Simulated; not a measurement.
C4H5F can be A, `C=C=CCF`, or B, `CC1C=C1F`.

Isolated molecules relaxed with PBE0-D4/def2-TZVP; ΔE leaves out vibrations. CCSD(T)/CBS adds triple-zeta CCSD(T) − MP2 to the extrapolated MP2 energy (def2 sets, frozen cores). DFT in def2-TZVPP. Each species was taken in one conformer, which may not be the lowest.

Problem. Which is lower in electronic energy at CCSD(T)/CBS, and by how much? (Estimate.)

Solution. The program gave: A, by 100.1 kJ/mol.

Problem. Give E(B) − E(A) in kJ/mol with CCSD/def2-TZVPP, r2SCAN-D4, HF/def2-TZVPP, CCSD(T)/def2-TZVPP, MP2/def2-TZVPP, BLYP-D4, CCSD(T)/def2-SVP. (Best estimate.)

Solution. The calculation gave: CCSD/def2-TZVPP 101.7, r2SCAN-D4 97.8, HF/def2-TZVPP 123.5, CCSD(T)/def2-TZVPP 99.5, MP2/def2-TZVPP 85.6, BLYP-D4 116.6, CCSD(T)/def2-SVP 83.7. None reverses the order clearly.

Problem. Does the order hold for the free energy at 298.15 K (harmonic terms from PBE0-D4)? (Best estimate.)

Solution. Computed: Yes: G(B) − G(A) = +102.0 kJ/mol, for one conformer each.

Largest T1 diagnostic: 0.012.

At CCSD(T), def2-SVP lies −16.4 kJ/mol from the extrapolated value and def2-TZVPP −0.6 kJ/mol. In def2-TZVPP, CCSD(T) changes the Hartree–Fock value by −24.0 kJ/mol (the triples alone add −2.1 kJ/mol) and MP2 changes it by −37.9 kJ/mol.

Wall-clock times of runs on species here (10 atoms): BLYP-D4/def2-TZVPP single point (2 runs), 1.5 to 2.8 s each; PBE0-D4/def2-TZVP vibrational analysis (2 runs), 1.7 to 2.9 min each. They ran on 2 to 4 threads of Arm Neoverse V1 (where recorded). Some hosts were shared, so the times are rough. The program was a development build.
